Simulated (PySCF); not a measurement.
Gas-phase reaction: 4 CH4 + C4H8 (1-butene) = 4 C2H6

Computed with PySCF (xtb for GFN2) and rigid-rotor harmonic-oscillator thermochemistry at 1 bar. Table values come from the NASA 1993 polynomials. S°(298 K) at PBE0/def2-TZVP differs from the NASA 1993 table for C4H8 (1-butene) (-15 J/mol/K); whether the harmonic model or the table's entry is off was not settled. † marks an energy on the PBE0/def2-TZVP geometry and frequencies; other levels use their own. MP2 freezes the core. 6-31G* has spherical d functions here. All species are closed-shell singlets. B3LYP is the form with VWN-RPA correlation. MP2 isn't extrapolated to the basis-set limit; its ΔH°(298 K) is -59.7 kJ in def2-SVP and -45.7 kJ in def2-TZVPP. The harmonic model lacks anharmonicity and excited electronic states, which grow with temperature; levels with a mode under 35 cm⁻¹ are left out. Internal rotation in C4H8 (1-butene), C2H6 is treated as a harmonic vibration of one conformer, which makes the entropy rough.

```tsv
level	ΔH°(298 K), kJ	minus table	ΔG°(1600 K), kJ
table	-36.5	-	189.3
B3LYP/def2-TZVP†	-35.0	1.5	172.8
BLYP/def2-TZVP†	-20.5	16.0	187.3
GFN2-xTB	-85.5	-49.0	126.7
HF/6-31G*	-57.0	-20.5	152.9
HF/def2-TZVP†	-39.5	-3.0	168.3
MP2/def2-SVP†	-59.7	-23.2	148.1
```
